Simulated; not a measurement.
We consider SnS (Pnma, No. 62), described by r²SCAN (PAW).

Numerical settings: plane-wave cutoff 560 eV, 8×8×4 k mesh (along the axes of the cell as run), Fermi–Dirac smearing 0.01 eV, scalar-relativistic PAW data made under PBE.

Energies at three volumes about the minimum:

| V (Å³/atom) | E − E_lowest (meV/atom) |
|---|---|
| 25.029 | 0.77 |
| 25.540 | 0.00 |
| 26.051 | 0.67 |

Fit a parabola by hand: where is the minimum, and what is the bulk modulus?

Slopes: (0.00 − 0.77)/(25.540 − 25.029) = -1.507 and (0.67 − 0.00)/(26.051 − 25.540) = 1.311 meV/Å³. Curvature E″ = 2 × (1.311 − (-1.507))/(26.051 − 25.029) = 5.515 meV/Å⁶. From the middle of the first interval, the slope vanishes at V0 = 25.2845 − (-1.507)/5.515 = 25.558 Å³/atom. B = V0 E″ = 25.558 × 5.515 meV/Å³ × 0.1602 GPa per meV/Å³ = 22.6 GPa. The full Birch–Murnaghan fit to all volumes gives V0 = 25.540 Å³/atom and B0 = 22.5 GPa.

Shape and atoms are relaxed at each volume.

Note: for a layered or molecular solid the relaxed cell lies over 5 % above the published volume, where the minimum can be shallow; the cell comes from a level without a dispersion term, which matters for the spacing of layers, chains or molecules; the relaxation could not lower the start's symmetry, so the cell can be a saddle point above a distorted one; the volume lies 5 % above that of the published cell; the bulk modulus comes from volumes at which shape and atoms were relaxed.

The program is an electronic-structure code.
